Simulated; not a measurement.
A run for the program: R-RI-MP2/aug-cc-pVQZ on CHN (SMILES C#N) with ghost functions. Files ending in .json are basis or fitting sets from the Basis Set Exchange.

Input:
```yaml
crystal:
  periodic: [false, false, false]
  atoms:
    - {symbol: C, position_ang: [-0.15555863, -0.04077354, 0.51888641]}
    - {symbol: N, position_ang: [-0.30974141, 0.43185724, -0.51398959]}
    - {symbol: H, position_ang: [-0.01173314, -0.47752871, 1.48292292]}
basis:
  gaussian:
    orbitals: aug-cc-pVQZ
    fitting: {mean_field: def2-universal-JKFIT, correlation: aug-cc-pVQZ-RIFIT.json}
    ghost_atoms:
      - {symbol: Ge, position_ang: [0.11914678, 0.00495086, 4.72598654]}
      - {symbol: H, position_ang: [-0.53212936, 1.23971003, 4.08740827]}
      - {symbol: H, position_ang: [-0.79598692, -0.57265271, 5.81214177]}
      - {symbol: H, position_ang: [1.48405198, 0.37636238, 5.31791873]}
      - {symbol: H, position_ang: [0.32570026, -1.06181283, 3.63213835]}
magnetization: {spin_polarized: false}
correlation: {method: mp2, electrons: outside_noble_gas}
scf: {lower_state_search: off}
```

The head of its log:

```
Functional definition: HF
[...]
these checks for a lower state are left out or cut short: stability, starts, cluster_reference, orbital_swaps, neighbouring_geometries, increment
integrals: 0.77 GiB planned
508 factors; integrals over basis functions are off by at most 5.9e0 eV
mean field: 1.26 GiB planned
mean field evaluation 1: about -2526.3834 eV, gradient 2.9e1 eV
mean field evaluation 2: about -2527.2688 eV, gradient 2.4e1 eV
mean field evaluation 4: about -2528.3540 eV, gradient 9.2e-1 eV
mean field -2528.35686674 eV, -92.9154010708 hartree, gradient 1.8e-6 eV, S^2 0.000000; 0 other end points of the search recorded, 0 dependent functions left out
2 core orbitals not correlated
998 factors; their error is unknown
reference -2528.35686674 eV, -92.9154010708 hartree; 5, 5 occupied and 476, 476 virtual orbitals, 998 factors
```

**Question.** Predict the final total energy.

**Answer.** -93.2841 hartree.
